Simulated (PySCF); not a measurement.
Gas-phase reaction: 2 C₂HF₃ + H₂ ⇌ 3 CHF₂ + CH

Method: PySCF energies plus ideal-gas RRHO corrections (1 bar). † marks an energy on the PBE0/def2-TZVP geometry and frequencies. Open shells (unrestricted): CHF₂ (multiplicity 2), CH (multiplicity 2); the rest are closed-shell singlets. Spin-orbit splitting is ignored; it lowers the true energy and changes the entropy of CH. CHF₂: computed as isolated molecules; such fragments, hydroxides, amides, oligomers or adducts are transient or little studied in the gas. Warning, spin contamination: CH (BLYP/def2-TZVP†, PBE0/def2-SVP†, ωB97M-V/def2-TZVP†, ωB97X-V/def2-TZVP†).

BLYP/def2-TZVP† gives ΔH°(298 K) = 829 kJ.

Q: What do ωB97M-V/def2-TZVP†, PBE0/def2-SVP†, ωB97X-V/def2-TZVP† give?

A: ωB97M-V/def2-TZVP†: 867 kJ; PBE0/def2-SVP†: 862 kJ; ωB97X-V/def2-TZVP†: 842 kJ. For scale, ΔH°(298 K) is 829 kJ at this level, 867 kJ at ωB97M-V/def2-TZVP†, and runs from 823 to 1097 kJ over the 14 levels computed.
